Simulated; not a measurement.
## Relative stability

Two relaxed structures of C$_{3}$H$_{5}$N, singlet (PBE0-D4/def2-TZVP; forces vanish, vibrations not checked).

A:

```xyz
9
angstrom
N -0.5578 1.1386 -1.4492
C -0.1227 0.2809 -0.5003
C 1.0919 -0.0843 0.2621
C -0.2588 -0.7555 0.2644
H -1.5517 1.1946 -1.5995
H 1.9349 -0.5478 -0.2596
H 1.3996 0.5327 1.1116
H -0.8323 -1.5816 0.6409
H -0.0708 2.0152 -1.5207
```

B:

N1  (-0.283, -0.864, 1.127)
C2  (-0.169, 0.671, -0.721)
C3  (0.577, 0.011, 0.340)
C4  (-0.779, 1.194, -1.612)
H5  (-1.323, 1.666, -2.395)
H6  (1.438, -0.497, -0.122)
H7  (0.989, 0.777, 1.005)
H8  (-0.718, -1.553, 0.526)
H9  (0.271, -1.364, 1.811)
(Å)

Computed with an electronic-structure code (basis: def2-TZVPP); correlated methods freeze the cores. B3LYP uses VWN-RPA correlation.

Q: Which structure is lower at CCSD(T), and by how much? (An estimate is asked for; the value comes from the calculation.)

A: By the calculation: B, by 0.497 eV (electronic energy, against the other). By their contacts, A is C₃H₅N (NC1=CC1) and B is C₃H₅N (C#CCN).

All methods give the same order:

```tsv
method	E(B) − E(A) (eV)
PBE-D4	-0.110
r2SCAN-D4	-0.200
PBE0-D4	-0.125
B3LYP-D4	-0.366
wB97M-V	-0.349
HF	-0.628
MP2	-0.451
CCSD	-0.515
CCSD(T)	-0.497
```

No T1 diagnostic of these runs exceeds 0.011.

For scale, one of the runs: CCSD(T)/def2-TZVPP, 194 basis functions, launched by `dft run in.yaml --threads 2 --pin off --events-out ev --progress --plain --max-ram 4352MiB`. Hardware: 2 CPU threads of an Intel Xeon 6975P-C, shared host. Wall time 17 s; peak host memory 2.5 GiB.
